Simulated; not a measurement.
**Cohesive energy of Ta (bcc, Im-3m) (energy to part it into free atoms): levels of theory**

Consider the cohesive energy of Ta (bcc, Im-3m) (energy to part it into free atoms). Reaction: Ta (bcc) → Ta (atom). The value is per atom of the solid.

An isolated Ta atom (quartet) in a box of 11 × 11 × 12 Å.

Setting: static, neutral cells (PAW) whose structures rest at the PBE level. The program runs with its default PAW set. Other levels take these structures, unless marked own geometry. The lattices are those relaxed with PBE, so at other levels the solids can be strained, which adds to the spread. A dispersion term (D3(BJ), or D4 for r2SCAN) was computed beside these levels and is taken off wherever the name lacks it. The runs are scalar-relativistic, without spin-orbit coupling.

```csv
Level,value (eV/atom)
PBE,8.13
PBE+D3(BJ),8.78
LDA,9.54
PBEsol,(withheld)
RPBE,7.50
r2SCAN+D4,(withheld)
r2SCAN (own geometry),7.96
```

Problem. Complete the blanks.

Solution. 
- PBEsol, value (eV/atom): 8.94
- r2SCAN+D4, value (eV/atom): 8.05

The levels span 2.04 eV/atom, from RPBE (7.50) to LDA (9.54).

Rough cost of one single point on Ta (bcc), against PBEsol's on the same shared machine and with each level's own mesh and cutoff: r2SCAN about 2 times.
